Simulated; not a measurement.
One start relaxed at several levels (unnamed code in def2-TZVP; correlated levels with the program's default frozen cores; the program runs unrestricted): O2, multiplicity 3.

```xyz
2

O      0.5686    -0.0186    -0.0153
O     -0.5686     0.0186     0.0153
```
Charge 0, spin multiplicity 3.

MP2 started from a stationary point reached with r2SCANh/def2-TZVP; CCSD(T) started from a stationary point reached with r2SCANh/def2-TZVP. Bonds are judged by distance (1.2 times the sum of covalent radii, 1.32 for bridging hydrogen, 1.5 where pieces are held stiffly; atoms across a flat four-ring of two O, N, S or halogen bridges, and doubly bridged s-block atoms, are not joined).

The multiplicity alone is fixed; the levels may sit in different spatial states.

| level | first stationary point | lowering from it (kcal/mol) | final structure | point group | O–O bonds (Å) | lowest mode (cm⁻¹) | rough cost (core-s, shared machine) |
|---|---|---|---|---|---|---|---|
| r2SCANh | minimum | 0.0 | same bonds | D∞h | 1.198 | 1676 | 10 |
| CAM-B3LYP | minimum | 0.0 | same bonds | D∞h | 1.195 | 1704 | 9 |
| MP2 | minimum | 0.0 | same bonds | D∞h | 1.223 | 1464 | 10 (from a pre-relaxed start) |
| CCSD(T) | minimum | 0.0 | same bonds | D∞h | 1.212 | 1585 | 200 (from a pre-relaxed start) |

No other multiplicity that converged ends lower.
r2SCANh, CAM-B3LYP: At the end point <S²> = 2.01.
MP2, CCSD(T): At the end point <S²> of the reference = 2.05.
